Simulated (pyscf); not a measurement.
Hydrogen abstraction: CH₃• (SMILES [CH3]) + H₃C–AlH–CH₃ (SMILES [CH3][AlH][CH3]) → CH₄ (SMILES C) + [H₃C–Al–CH₃]• (SMILES [CH3][Al][CH3])

Gas phase, doublet surface, charge 0. Bonds broken: Al2–H7. Bonds formed: C1–H7. Optimised with ωB97X-D3(BJ)/def2-SVP in PySCF.

Transition state (Å):

```xyz
14

C     -2.1125     0.7396     0.9739
Al     0.0237     0.3022     0.4083
C     -0.0122    -1.1527    -0.9054
H     -2.1890     0.9652    -0.1059
H     -2.8212    -0.0548     1.2358
H     -2.2615     1.6484     1.5692
H     -0.9517     0.1364     1.7295
H     -0.3440    -0.7848    -1.8933
H      0.9853    -1.6005    -1.0533
H     -0.6938    -1.9665    -0.6069
C      0.8745     2.0503     0.1567
H      0.6504     2.7456     0.9826
H      1.9726     1.9678     0.0877
H      0.5328     2.5248    -0.7810
```

One imaginary mode, 1226i cm⁻¹; descent along it reached the two sides named, in the forms told below.

| bond | change | reactant side (Å) | saddle | product side |
|---|---|---|---|---|
| Al2–H7 | breaks | 1.602 | 1.651 | 2.7 |
| C1–H7 | forms | 3.0 | 1.511 | 1.104 |

Electronic energies relative to the separated reactants (kcal/mol):

```
level                   barrier  reaction energy  reverse barrier
----------------------  -------  ---------------  ---------------
ωB97X-D3(BJ)/def2-TZVP     -0.3            -23.5             23.2
PBE/def2-TZVP              -6.3            -27.7             21.4
r²SCAN/def2-TZVP           -2.9            -23.2             20.3
B3LYP-D3(BJ)/def2-TZVP     -0.1            -24.1             24.0
PBE0-D3(BJ)/def2-TZVP      -4.1            -25.9             21.8
M06-2X/def2-TZVP           -1.6            -26.7             25.1
ωB97M-D3(BJ)/def2-TZVP      1.1            -22.5             23.6
HF/def2-TZVP               22.6            -16.2             38.9
```

With ωB97M-D3(BJ)/def2-TZVP energies and thermal terms (ideal gas, 1 atm, RRHO with modes under 100 cm⁻¹ raised to 100, one conformer, R ln 2 for chiral ones without a mode under 150 cm⁻¹; the H₃C–AlH–CH₃ structure keeps a small imaginary mode, 29i cm⁻¹), in kcal/mol:

```csv
T (K),ΔH‡,ΔG‡,ΔH,ΔG
298,3.1,12.9,-18.0,-17.0
600,3.0,23.0,-18.9,-15.6
900,3.3,32.9,-19.7,-13.8
1200,3.7,42.8,-20.2,-11.7
```

On the reactant side the descent ends in a bound adduct, 9.1 kcal/mol under the separated species and 8.8 kcal/mol under the saddle at ωB97X-D3(BJ)/def2-TZVP. At every level but ωB97M-D3(BJ) and HF the saddle lies under the separated reactants, which points to a path from their complex (located at ωB97X-D3(BJ) alone). At the saddle the attacking carbon also sits close to Al, a contact that the reactant-side adduct already has at a longer distance and that the products lose. This is the saddle that the search found; another between the same sides may lie lower. The angle at the transferred H is 91°: a side-on saddle, with the attacking carbon held near Al; no end-on saddle was computed to compare it with.
